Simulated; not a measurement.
**HAl–AlH, singlet: bend scan**

Starting geometry (PBE0/def2-TZVP stationary point for this spin, not checked as a minimum):

```yaml
atoms:
  - { symbol: Al, position_ang: [0.0000, -0.1535, 1.3084] }
  - { symbol: Al, position_ang: [0.0000, 0.1535, -1.3084] }
  - { symbol: H, position_ang: [0.0000, 1.1439, 2.2825] }
  - { symbol: H, position_ang: [0.0000, -1.1439, -2.2825] }
```

From there the angle named below is changed in its plane at fixed bond lengths, both arms turning rigidly about the middle atom; atoms are numbered as listed. Energies are in eV, counted from the starting geometry at the same level.

Basis 6-31G. Only valence electrons are correlated (noble-gas cores frozen). Prefix R: restricted or restricted open-shell reference. Active spaces: valence = (8e, 10o) chosen from the atoms' valence shells.

Runs in a small pair space aren't shown, since their orbitals change along the scan.

Full CI is exact within this basis and frozen core; it isn't the basis-set limit.

```tsv
angle Al2-Al1-H3 (°)	full CI	unpaired electrons (full CI)	error CISD	error RCCSD(T)	error RCCSDT	error RCCSDTQ	error CASSCF (valence space)	error MRCISD+Q (valence space)
72.4	0.721	0.26	0.006	-0.003	0.000	0.000	0.018	0.004
85.4	0.378	0.26	-0.002	-0.003	0.000	0.000	0.005	0.002
101.6	0.116	0.27	-0.002	-0.002	0.000	0.000	0.000	0.001
120.2	0.000	0.28	0.000	0.000	0.000	0.000	0.000	0.000
124.1	-0.002	0.28	0.000	0.000	0.000	0.000	0.000	0.000
142.1	0.081	0.27	0.002	0.002	0.000	0.000	-0.001	0.000
161.9	0.327	0.26	0.006	0.004	0.000	0.000	-0.003	0.000
180.0	0.675	0.28	0.019	0.007	0.000	0.000	0.003	0.000
```

Unpaired electrons are Σ n²(2−n)² over natural occupations. Errors are those of relative energies. In total energy the starting point itself misses full CI by: CISD 0.305, RCCSD(T) 0.036, RCCSDT 0.008, RCCSDTQ 0.000, CASSCF (valence space) 0.548, MRCISD+Q (valence space) 0.010 eV.

Spread of the error over the points with a reference, to 180.0 ° (largest less smallest): RCCSDTQ 0.000, RCCSDT 0.001, MRCISD+Q (valence space) 0.004, RCCSD(T) 0.010, CASSCF (valence space) 0.021, CISD 0.021 eV.

Time and hardware: 183 timed runs behind this (inputs of 4 atoms) needed 0.33 to 96 s of wall time each (median 3.8 s), on one thread of Arm Neoverse V1. Among them: CCSD(T)/6-31G (16 runs), 0.39 to 6 s each; PBE0/6-31G (16 runs), 0.57 to 9 s each; CCSDT(Q)/6-31G (16 runs), 0.84 to 11 s each; PBE/6-31G (8 runs), 2.1 to 9.5 s each; CCSDTQ/6-31G (8 runs), 5.5 to 11 s each. Launch command: `dft run in.yaml --threads 1 --pin off --events-out ev --progress --plain --max-ram 2393MiB`. This isn't a like-for-like benchmark. The hosts were shared, so the times are rough. The program was a development build.
